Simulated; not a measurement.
A run for the program: U-PBE0/def2-TZVPP on CS, 2S+1 = 3, a spin state set in the input, which need not be the lowest.

Input:
```yaml
crystal:
  periodic: [false, false, false]
  atoms:
    - {symbol: C, position_ang: [0.00000000, 0.00000000, 0.00000000]}
    - {symbol: S, position_ang: [0.00000000, 0.00000000, 1.72000000]}
basis:
  gaussian:
    orbitals: def2-TZVPP
hamiltonian:
  xc: {name: PBE0}
magnetization: {spin_polarized: true, initial_magnetization: 2}
relax: {f_tol: 0.002, max_steps: 120}
```

Program output:

```
WARN dft: RAYON_NUM_THREADS=2 ignored (pool sized by the plan → 2); use --threads N
Functional definition: PBE0
integrals: 0.01 GiB planned
495 factors; their error is unknown
mean field: 0.19 GiB planned
mean field evaluation 1: about -11860.4997 eV, gradient 1.4e1 eV
mean field evaluation 2: about -11856.7243 eV, gradient 2.9e1 eV
mean field evaluation 4: about -11861.8152 eV, gradient 1.7e0 eV
mean field evaluation 8: about -11861.8699 eV, gradient 1.1e-1 eV
mean field evaluation 16: about -11861.8841 eV, gradient 9.2e-5 eV
mean field evaluation 32: about -11861.8841 eV, gradient 1.8e-5 eV
mean field -11861.88412673 eV, -435.9162013834 hartree, gradient 1.8e-5 eV, S^2 2.084694; 4 other end points of the search recorded, 0 dependent functions left out
the calculation of the forces begins
reference -11861.88414598 eV, -435.9162020909 hartree; 12, 10 occupied and 61, 63 virtual orbitals, 495 factors
relax step   1: F+E_penalty+E_count = -11861.88412673 eV  Δ(F+E_penalty+E_count) = +0.000e0 eV  max|allowed force component| = 4.429e0 eV/Å  Δτ_max = 0.0000 Å  (81 SCF iters, accepted)
these checks for a lower state are left out or cut short: starts, cluster_reference, orbital_swaps, neighbouring_geometries, increment
integrals: 0.01 GiB planned
495 factors; their error is unknown
mean field: 0.19 GiB planned
mean field -11862.17071821 eV, -435.9267334260 hartree, gradient 1.7e-5 eV, S^2 2.059277; 0 other end points of the search recorded, 0 dependent functions left out
the calculation of the forces begins
reference -11862.17073745 eV, -435.9267341333 hartree; 12, 10 occupied and 61, 63 virtual orbitals, 495 factors
relax step   2: F+E_penalty+E_count = -11862.17071821 eV  Δ(F+E_penalty+E_count) = -2.866e-1 eV  max|allowed force component| = 2.902e0 eV/Å  Δτ_max = 0.0383 Å  (42 SCF iters, accepted)
these checks for a lower state are left out or cut short: starts, cluster_reference, orbital_swaps, neighbouring_geometries, increment
integrals: 0.01 GiB planned
495 factors; their error is unknown
mean field: 0.19 GiB planned
mean field -11862.29797820 eV, -435.9314101445 hartree, gradient 7.1e-6 eV, S^2 2.043753; 0 other end points of the search recorded, 0 dependent functions left out
the calculation of the forces begins
reference -11862.29799747 eV, -435.9314108528 hartree; 12, 10 occupied and 61, 63 virtual orbitals, 495 factors
relax step   3: F+E_penalty+E_count = -11862.29797820 eV  Δ(F+E_penalty+E_count) = -1.273e-1 eV  max|allowed force component| = 5.670e-1 eV/Å  Δτ_max = 0.0349 Å  (41 SCF iters, accepted)
these checks for a lower state are left out or cut short: starts, cluster_reference, orbital_swaps, neighbouring_geometries, increment
integrals: 0.01 GiB planned
495 factors; their error is unknown
mean field: 0.19 GiB planned
mean field -11862.30172438 eV, -435.9315478141 hartree, gradient 9.0e-6 eV, S^2 2.041630; 0 other end points of the search recorded, 0 dependent functions left out
the calculation of the forces begins
reference -11862.30174366 eV, -435.9315485226 hartree; 12, 10 occupied and 61, 63 virtual orbitals, 495 factors
relax step   4: F+E_penalty+E_count = -11862.30172438 eV  Δ(F+E_penalty+E_count) = -3.746e-3 eV  max|allowed force component| = 5.143e-2 eV/Å  Δτ_max = 0.0060 Å  (40 SCF iters, accepted)
these checks for a lower state are left out or cut short: starts, cluster_reference, orbital_swaps, neighbouring_geometries, increment
integrals: 0.01 GiB planned
495 factors; their error is unknown
mean field: 0.19 GiB planned
mean field -11862.30175373 eV, -435.9315488927 hartree, gradient 8.8e-5 eV, S^2 2.041417; 0 other end points of the search recorded, 0 dependent functions left out
the calculation of the forces begins
reference -11862.30177301 eV, -435.9315496012 hartree; 12, 10 occupied and 61, 63 virtual orbitals, 495 factors
relax step   5: F+E_penalty+E_count = -11862.30175373 eV  Δ(F+E_penalty+E_count) = -2.935e-5 eV  max|allowed force component| = 4.761e-3 eV/Å  Δτ_max = 0.0006 Å  (29 SCF iters, accepted)
these checks for a lower state are left out or cut short: starts, cluster_reference, orbital_swaps, neighbouring_geometries, increment
integrals: 0.01 GiB planned
495 factors; their error is unknown
mean field: 0.19 GiB planned
mean field evaluation 64: about -11862.3018 eV, gradient 1.7e-5 eV
mean field -11862.30175398 eV, -435.9315489018 hartree, gradient 1.8e-5 eV, S^2 2.041434; 0 other end points of the search recorded, 0 dependent functions left out
the calculation of the forces begins
reference -11862.30177326 eV, -435.9315496104 hartree; 12, 10 occupied and 61, 63 virtual orbitals, 495 factors
relax step   6: F+E_penalty+E_count = -11862.30175398 eV  Δ(F+E_penalty+E_count) = -2.491e-7 eV  max|allowed force component| = 3.943e-5 eV/Å  Δτ_max = 0.0001 Å  (29 SCF iters, accepted)
integrals: 0.01 GiB planned
495 factors; their error is unknown
mean field: 0.19 GiB planned
mean field -11862.30175398 eV, -435.9315489018 hartree, gradient 1.8e-5 eV, S^2 2.041434; 1 other end points of the search recorded, 0 dependent functions left out
the calculation of the forces begins
reference -11862.30177326 eV, -435.9315496104 hartree; 12, 10 occupied and 61, 63 virtual orbitals, 495 factors
Total energy: -11862.30177326 eV, -435.9315496104 hartree
Atom 0 at    -0.000000     0.000000     0.079779 Å, force     0.000000    -0.000000     0.000039 eV/Å
Atom 1 at     0.000000    -0.000000     1.640221 Å, force    -0.000000     0.000000    -0.000039 eV/Å
Dipole moment:    -0.000000    -0.000000    -0.015608 e Å
```

The run converged.

Cost: roughly 4 core-seconds.
